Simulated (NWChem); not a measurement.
## Total energies of acetic acid (C2H4O2)

```
C
O 1 1.2018
O 1 1.3428 2 122.42
H 3 0.9696 1 106.19 2 0.00
C 1 1.4994 2 125.86 3 180.00
H 5 1.0951 1 109.63 2 0.00
H 5 1.0998 6 110.17 1 -121.00
H 5 1.0998 6 110.17 7 -117.99
```
Charge 0, spin multiplicity 1.

All runs are NWChem calculations. The geometry was optimised at PBE0/def2-SVP, a minimum by its harmonic frequencies. It is one conformer; others weren't searched.

Basis set: cc-pVDZ (76 functions).

```tsv
method	total energy (Ha)
RHF	-227.83302
MP2	-228.47127
B2PLYP	-228.88607
PBE	-228.84056
B3LYP	-229.09982
LC-wPBE (omega 0.3 per bohr)	-228.91408
CCSD(T)	-228.51674
```

Total energies of different functionals aren't comparable as a measure of quality: only differences taken within one method are. 

The correlated methods keep 4 core orbitals frozen. B3LYP has NWChem's definition, with VWN1-RPA local correlation. Coupled-cluster values serve here as a point of comparison, not as the truth.
